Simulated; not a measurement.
`C=C(F)C(F)F` + HCl → `C=C(F)Cl` + `FCF` at 400 K and 1 bar (substitution at a C–C bond).

Gas-phase electronic energies from the program, PBE0-D4/def2-TZVP geometries. CCSD(T)/CBS is the MP2 limit (def2-TZVPP, def2-QZVPP) plus CCSD(T) − MP2 in def2-TZVPP, frozen cores. This one scheme is used for every species. Each species was taken in one conformer, which may not be the lowest.

```tsv
species	CCSD(T)/CBS energy (Eh)	H − E (kJ/mol)	S (J/(mol·K))
`C=C(F)C(F)F`	-415.29924	179.7	349.7
HCl	-460.38127	29.6	195.4
`C=C(F)Cl`	-636.83922	112.5	301.9
`FCF`	-238.82660	101.8	260.0
```

H − E and S are ideal-gas, rigid-rotor, harmonic terms from PBE0-D4/def2-TZVP, for one conformer and one mirror image of each species. 1 Eh = 2625.50 kJ/mol, R = 8.31446 J/(mol·K).

By hand: ΔE, ΔH, ΔS and ΔG.

ΔE = (-636.83922) + (-238.82660) − (-415.29924) − (-460.38127) = 0.01469 Eh = 38.6 kJ/mol. Δ(H − E) = 112.5 + 101.8 − 179.7 − 29.6 = 5.0, so ΔH = 43.6 kJ/mol. ΔS = 301.9 + 260.0 − 349.7 − 195.4 = 16.8 J/(mol·K). ΔG = 43.6 − 400 × (16.8)/1000 = 36.9 kJ/mol.

By hand: the equilibrium constant, and the temperature at which ΔG would vanish if ΔH and ΔS stayed fixed.

log₁₀ K = −ΔG/(RT ln 10) = -4.8. ΔG = 0 at ΔH/ΔS = 2595 K, far beyond where these terms or the molecules hold.

ΔH outweighs TΔS. A doubt of 5 kJ/mol in ΔE shifts log₁₀ K by 0.7 here. Other conformers and mirror images would add mixing entropy, several J/(mol·K) or more a flexible species. These are equilibria of isolated gas molecules and say nothing of rates. Largest T1 diagnostic: 0.012 (customary marks: 0.02 for closed shells, 0.045 for open ones).

Wall times of runs on species here (2 to 9 atoms): PBE0-D4/def2-TZVPP single point (4 runs), 0.2 to 3.2 s each; CCSD(T)/def2-TZVPP single point (4 runs), 0.25 s to 2.5 min each; PBE0-D4/def2-TZVP relaxation (4 runs), 0.65 to 24 s each; PBE0-D4/def2-TZVP vibrational analysis (4 runs), 1.5 s to 1.7 min each. They ran on 2 to 4 threads of Arm Neoverse V1 (where recorded). Some hosts were shared with other jobs. The program was a development build.
